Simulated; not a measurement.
Structure relaxation of TaSn3

All numbers below come from DFT PBE, scalar-relativistic, plane waves, PAW. Cutoff 420 eV, Γ-centred k mesh, Gaussian smearing, no spin polarisation in the final step.

TaSn3 was placed on the ReO3 structure type (Pm-3m, No. 221), with Ta in place of Re, Sn in place of O, at a guessed volume.

```yaml
crystal:
  lattice:
    - [4.91229, 0.00000, 0.00000]
    - [0.00000, 4.91229, 0.00000]
    - [0.00000, 0.00000, 4.91229]
  atoms:
    - { symbol: Ta, position: [0.00000, 0.00000, 0.00000] }
    - { symbol: Sn, position: [0.50000, 0.00000, 0.00000] }
    - { symbol: Sn, position: [0.00000, 0.50000, 0.00000] }
    - { symbol: Sn, position: [0.00000, 0.00000, 0.50000] }
```

Steps on the 4×4×4 mesh (4 atoms). 6 of 6 steps are shown, and the free energy counts from the last. Trial steps that were taken back and renewals of the plane-wave basis can be among the rows.

| step | ΔF (meV/atom) | V (Å³/atom) | P (GPa) |
| --- | --- | --- | --- |
| 1 | 576.0 | 29.63 | 24.03 |
| 2 | 129.8 | 34.18 | 9.00 |
| 3 | 14.6 | 37.63 | 2.31 |
| 4 | 3.7 | 38.99 | 0.40 |
| 5 | 3.4 | 39.31 | 0.00 |
| 6 | 0.0 | 39.31 | 0.05 |

A final relaxation ran on a 10×10×10 mesh. The relaxed crystal, Pm-3m (No. 221):

```
Ta Sn
1.0
     5.40465    0.00000    0.00000
     0.00000    5.40465    0.00000
     0.00000    0.00000    5.40465
Ta Sn
1 3
Direct
  0.00000 0.00000 0.00000
  0.50000 0.00000 0.00000
  0.00000 0.50000 0.00000
  0.00000 0.00000 0.50000
```

| Property | Result |
| --- | --- |
| Volume per atom | 39.47 Å³ |
| Density | 5.65 g/cm³ |
| Energy over the elements | 0.40 eV/atom |
| Gap on the 10×10×10 mesh | 0 eV (a metal) |

Formation energies are uncorrected and refer to the elements' standard structures at the same level.

The final run used a 10×10×10 mesh on its 4-atom cell and 0.10 eV smearing. The k mesh leaves about 4 meV/atom of noise in metals. Spin–orbit coupling is left out.

Symmetry constrained the relaxation, so the result can be a saddle point.

Cost: 3 runs of about 1.7 core-minutes in all, on Arm Neoverse V1 (shared hosts).